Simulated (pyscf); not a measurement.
Structures and frequencies: ωB97X-D3(BJ)/def2-SVP in PySCF.

### Question
Estimate by transition-state theory the rate constant of H₃C–O–SiH₃ + H atom (H•) → •H₂C–O–SiH₃ + hydrogen (H₂) (doublet surface; C–H broken, H–H formed) at 900 K, with ωB97M-D3(BJ)/def2-TZVP energies (ideal gas, 1 atm, RRHO with modes under 100 cm⁻¹ raised to 100, one conformer, R ln 2 for chiral ones without a mode under 150 cm⁻¹; no tunnelling).

### Answer
The electronic barrier is 9.0 kcal/mol and the thermal terms add +18.6, so ΔG‡ = 27.6 kcal/mol. With k_BT/h = 1.88e+13 s⁻¹ and RT = 1.788 kcal/mol, and a volume of 1.23e-19 cm³ per molecule at 1 atm, k = 4.5e-13 cm³ molecule⁻¹ s⁻¹. Wigner's tunnelling factor for 1422i cm⁻¹ would be 1.22. A shift of 1 kcal/mol in the barrier changes k by a factor 1.7. H₃C–O–SiH₃ lies 23.7 kcal/mol over its isomer H₃C–SiH₂–OH (electronic energy, ωB97M-D3(BJ)/def2-TZVP). •H₂C–O–SiH₃ lies 5.8 kcal/mol over its isomer H₃C–O–SiH₂• (electronic energy, ωB97M-D3(BJ)/def2-TZVP). This is the saddle that the search found; another between the same sides may lie lower. The angle at the transferred H is 176°.
